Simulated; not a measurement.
# Lattice constants (Å) in related cells

A. Si (diamond, Fd-3m)
B. Ge (diamond, Fd-3m)

Computed with an electronic-structure code (plane waves, PAW), its PAW set soft_1. Each column's cells are at rest at that level. No structure search was made; lower ones may exist. Distinct lengths of the conventional cell; for sheets those of the run's cell.

```
cell    PBE
----  -----
A     5.470
B     5.762
```

With PBE the first length of B exceeds that of A by 0.292 Å.

The program is a first-principles code.
